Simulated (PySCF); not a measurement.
**Structure revision by computed shifts**

A compound C₇H₇F gives the data below (simulated from a calculation) and was assigned the structure `Cc1ccc(F)cc1`.

¹³C{¹H} NMR (computed): δ 146.8 (C), 135.2 (CH, 2C), 133.4 (CH), 129.3 (CH, 2C), 88.6 (CH2).

¹H NMR (500 MHz, computed): δ 7.66 (m, 2H), 7.59 (m, 2H), 7.53 (m, 1H), 5.71 (m, 2H).

Calculated, not measured (PySCF 2.14): geometry from PBE0-D3(BJ)/def2-TZVP, NMR shieldings at B97-2/pcSseg-2/GIAO. Single conformer, relativity neglected, no solvent, equivalent nuclei averaged.

Chemical shifts δ = σref − σ; ¹H and ¹³C vs TMS, all at this level.

**Question.** Compare with the shifts computed for the proposed structure, pairing carbons in order of shift.

**Answer.** Structure with atom numbers: `[CH3:1][c:2]1[cH:3][cH:4][c:5]([F:6])[cH:7][cH:8]1` (H(Xn): hydrogen on atom n).

```json
{"atom": "C5", "computed for proposal": "171.5", "given list": "146.8", "difference": "+24.7"}
{"atom": "C2", "computed for proposal": "140.3", "given list": "135.2", "difference": "+5.1"}
{"atom": "C3", "computed for proposal": "137.3", "given list": "135.2", "difference": "+2.1"}
{"atom": "C8", "computed for proposal": "137.3", "given list": "133.4", "difference": "+3.9"}
{"atom": "C4", "computed for proposal": "121.2", "given list": "129.3", "difference": "-8.1"}
{"atom": "C7", "computed for proposal": "121.2", "given list": "129.3", "difference": "-8.1"}
{"atom": "C1", "computed for proposal": "23.5", "given list": "88.6", "difference": "-65.1"}
```

The rms difference is 26.8 ppm and the largest -65.1 ppm at C1 (methyl carbon on an aromatic ring). The carbon types in order of shift don't match either: C, C, CH, CH, CH, CH, CH3 for the proposal against C, CH, CH, CH, CH, CH, CH2 in the data. The proposal doesn't fit.

**Question.** Which isomer fits?

**Answer.** SMILES C1=CC=C(CF)C=C1.

Carbon types of the structure: 1 × C, 5 × CH, 1 × CH2, which accounts for all hydrogens. δC 146.8: substituted aromatic carbon. δC 135.2, 133.4, 129.3: aromatic CH; the aromatic region. δC 88.6: sp3 CH2 bonded to F, on an aromatic ring; deshielded by the electronegative neighbour. δH 5.71: hydrogen on an sp3 CH2 bonded to F, on an aromatic ring; its carbon carries F, an electronegative neighbour.

The shifts were computed for this structure.

Splittings by ¹⁹F in the carbon and heteronuclear signals aren't shown, as no couplings were computed. Shifts are as computed. Against solution values, carbons near 30 ppm lie about +3 ppm off and those near 130 ppm about +7 ppm. Of 1309 compounds with measured shifts, 239 miss one by over three times the rms of a fit or turn the order of signals round; such compounds aren't used in these exercises. Multiplicities follow the n + 1 count of equivalent neighbours, as no J values were calculated; m marks all less simple cases, F and P coupling included.

Timing: of two timed runs behind this (B97-2/pcSseg-2 NMR shielding; inputs of 15 atoms), the shorter took 55 s of wall time and the longer 2 min, on 2 threads of Intel Xeon Platinum 8259CL or Intel Xeon at 2.5 GHz. The hosts were shared with other jobs, which can slow a run.
